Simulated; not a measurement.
`CC(C)S` + `F[C](F)F`• → `CC(C)[S]`• + `FC(F)F`  (hydrogen abstraction from the S–H bond)

Calculated with an electronic-structure code (gas phase, PBE0-D4/def2-TZVP geometries, no zero-point term in ΔE). CCSD(T)/CBS is the MP2 limit (def2-TZVPP, def2-QZVPP) plus CCSD(T) − MP2 in def2-TZVPP, frozen cores. This one scheme is used for every species. Functionals use def2-TZVPP. B3LYP here is the variant with VWN-RPA as its local correlation; programs differ in this. No spin–orbit coupling; open shells (•) take unrestricted orbitals. Each species was taken in one conformer, which may not be the lowest.

```
        level  ΔE (kJ/mol)
    revPBE-D4        -69.8
      BLYP-D4        -76.5
    r2SCAN-D4        -71.1
     B3LYP-D4        -81.8
     PBE-QIDH        -83.0
         BLYP        -79.2
 MP2/def2-SVP        -88.0
HF/def2-QZVPP        -93.5
```

(1) What does CCSD(T)/CBS give? (Best estimate.)

Largest T1 diagnostic among the species: 0.014.

## Answers

(1) The calculation gave: -87.0 kJ/mol. The listed levels differ from it by 17.2, 10.5, 15.9, 5.2, 4.0, 7.8, -1.0, -6.5 kJ/mol.

From r2SCAN to r2SCAN0 (25 % exact exchange), in def2-TZVPP and without D4, ΔE moves by −4.4 kJ/mol. In def2-TZVPP, CCSD(T) changes the Hartree–Fock value by +4.8 kJ/mol (the triples alone add +3.0 kJ/mol) and MP2 changes it by +8.9 kJ/mol. Leaving LDA and LC-ωPBE aside and taking each functional with its dispersion term where it has one, the values, not all of them listed here, spread over 19.6 kJ/mol, from BHLYP-D4 to revPBE-D4.

CCSD(T)/CBS has its own doubt, a few kJ/mol and more with outer-core shells, so smaller differences from it don't rank the levels.

Wall times of runs on species here (4 to 12 atoms): BLYP-D4/def2-TZVPP single point (4 runs), 0.6 to 11 s each; BHLYP-D4/def2-TZVPP single point (4 runs), 0.65 to 15 s each; PBE0-D4/def2-TZVP relaxation (4 runs), 3.8 to 48 s each; PBE0-D4/def2-TZVP vibrational analysis (4 runs), 11 s to 2.8 min each. They ran on 2 to 4 threads of Arm Neoverse V1 or Arm Neoverse V2 (where recorded). Some hosts were shared, so the times are rough. The program was a development build.
